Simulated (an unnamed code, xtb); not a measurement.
**C3H3O−: which of two isomers lies lower**

Structure X: `C=C=C[O-]`, a singlet. Structure Y: `CC#C[O-]`, a singlet. Both are isolated ions in the gas phase, relaxed with B3LYP-D3(BJ)/def2-SVPD.

Quicker runs give these differences E(Y) − E(X): GFN2-xTB −0.632 eV; HF/STO-3G −1.004 eV (at GFN2-xTB geometries); r2SCAN-D4/def2-SVPD −0.460 eV (at GFN2-xTB geometries).

Question: Estimate E(Y) − E(X) at the level CCSD(T)/def2-SVPD + ΔMP2/def2-TZVPPD.

Answer: Calculated at CCSD(T)/def2-SVPD + ΔMP2/def2-TZVPPD: E(Y) − E(X) = −0.486 eV, so structure Y lies lower.

The same difference at several levels:

```tsv
level	geometry	E(Y) − E(X) (eV)	departure from the last row (eV)	job, with rough time for the two
GFN2-xTB	GFN2-xTB	−0.632	−0.146	optimisation
HF/STO-3G	GFN2-xTB	−1.004	−0.518	single point, 0.28 s
r2SCAN-D4/def2-SVPD	GFN2-xTB	−0.460	+0.026	single point, 2.8 s
B3LYP-D3(BJ)/def2-SVPD	B3LYP-D3(BJ)/def2-SVPD	−0.437	+0.049	optimisation, 26 s
HF/def2-SVPD	B3LYP-D3(BJ)/def2-SVPD	−0.524	−0.038	part of the CCSD(T) run
MP2/def2-SVPD	B3LYP-D3(BJ)/def2-SVPD	−0.671	−0.185	part of the CCSD(T) run
CCSD(T)/def2-SVPD	B3LYP-D3(BJ)/def2-SVPD	−0.479	+0.007	single point
CCSD(T)/def2-SVPD + ΔMP2/def2-TZVPPD	B3LYP-D3(BJ)/def2-SVPD	−0.486		single point, 23 s
```

As drawn, Y has 1 C–C, 1 C≡C in place of 2 C=C.

None of the levels shown reverses the order. The largest departure from CCSD(T)/def2-SVPD + ΔMP2/def2-TZVPPD is that of HF/STO-3G, 0.518 eV. The last row adds to CCSD(T) the change of the MP2 difference between the two basis sets, here −0.007 eV.

With harmonic frequencies from B3LYP-D3(BJ)/def2-SVPD (ideal gas, rigid rotor, one conformer each, 298.15 K, 1 atm): on the last row, ΔE + ΔZPE = −0.463 eV. A mode under 50 cm⁻¹ makes harmonic enthalpies and free energies unreliable, so none is given.

The correlated steps freeze 4 core orbitals. Programs: unnamed code, xtb 6.7.1; the last row on 2 threads of Arm Neoverse V1 on a shared host.
